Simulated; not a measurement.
Breaking a bond: FLi, triplet (an excited spin state: the ground state is a singlet).

ROCCSD(T) = CCSD(T) on ROHF/cc-pVDZ, frozen core; UMP2 = MP2 on UHF/cc-pVDZ, frozen core run with an electronic-structure code; FCI = full CI/cc-pVDZ, frozen core; UCCSD = CCSD on UHF/cc-pVDZ, frozen core; UCCSD(T) = CCSD(T) on UHF/cc-pVDZ, frozen core.

Energies are in kcal/mol, each relative to the lowest point of its own curve between 2.01 and 2.99 Å, where full CI is lowest.

| R / Å | ROCCSD(T) | UMP2 | FCI | UCCSD | UCCSD(T) |
|---|---|---|---|---|---|
| 1.33 | 61.5 | 61.8 | 61.5 | 61.6 | 61.5 |
| 1.44 | 34.7 | 35.0 | 34.7 | 34.8 | 34.7 |
| 1.53 | 21.5 | 21.8 | 21.5 | 21.6 | 21.5 |
| 1.62 | 13.1 | 13.4 | 13.1 | 13.2 | 13.1 |
| 1.68 | 9.4 | 9.6 | 9.4 | 9.4 | 9.4 |
| 1.77 | 5.6 | 5.8 | 5.6 | 5.6 | 5.6 |
| 1.81 | 4.4 | 4.6 | 4.4 | 4.5 | 4.4 |
| 1.86 | 3.2 | 3.5 | 3.2 | 3.3 | 3.2 |
| 1.91 | 2.3 | 2.6 | 2.3 | 2.4 | 2.3 |
| 2.01 | 1.2 | 1.4 | 1.2 | 1.3 | 1.2 |
| 2.10 | 0.6 | 0.8 | 0.6 | 0.7 | 0.6 |
| 2.19 | 0.3 | 0.4 | 0.3 | 0.3 | 0.3 |
| 2.33 | 0.1 | 0.1 | 0.1 | 0.1 | 0.1 |
| 2.49 | 0.0 | 0.0 | 0.0 | 0.0 | 0.0 |
| 2.69 | 0.0 | 0.0 | 0.1 | 0.0 | 0.0 |
| 2.99 | 0.2 | 0.1 | 0.2 | 0.1 | 0.2 |
| 3.26 | 0.3 | 0.1 | 0.3 | 0.2 | 0.3 |
| 3.63 | 0.5 | 0.2 | 0.5 | 0.4 | 0.5 |
| 4.05 | 0.7 | 0.4 | — | 0.5 | 0.7 |
| 4.65 | 0.8 | 0.5 | — | 0.6 | 0.8 |
| 5.38 | 0.9 | 0.6 | — | 0.7 | 0.9 |
| 6.27 | 1.0 | 0.7 | — | 0.8 | 1.0 |

A dash means that the run gave no value there, or that the column was ended at a point which the program doubted or which failed a test of continuity chosen for this set; such a test can also cut sound points.
